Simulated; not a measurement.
Basis-set extrapolation for `CC1(S)C=N1` (PBE0-D4/def2-TZVP geometry, frozen core, the Gaussian-basis code of the program). Multiplicity 1, RHF reference.

```
                      def2-TZVPP   def2-QZVPP
                 HF  -568.485875  -568.504978
    MP2 correlation    -0.868547    -0.928849
CCSD(T) correlation    -0.947214      not run
```

Energies in hartree. Use E(X) = E(∞) + A·exp(−7.88·√X) for Hartree–Fock and E(X) = E(∞) + B·X^(−2.97) for correlation, with X = 3 and 4, and add CCSD(T) minus MP2 of the smaller set to the MP2 limit.

What is the CCSD(T) energy at the basis-set limit?

HF limit: -568.504978 + (-0.019103) × 0.13774 = -568.50761. MP2 limit: -0.928849 + (-0.060302) × 0.74074 = -0.97352. Higher-order term: -0.947214 − (-0.868547) = -0.07867. Total: -569.55980 hartree, 332.7 kJ/mol below CCSD(T)/def2-TZVPP.

Wall times of runs on this molecule (10 atoms): PBE0-D4/def2-TZVPP single point, 1.9 s; CCSD(T)/def2-TZVPP single point, 74 s. They ran on 4 threads of Arm Neoverse V2. The hosts were shared, so the times are rough. The program was a development build.
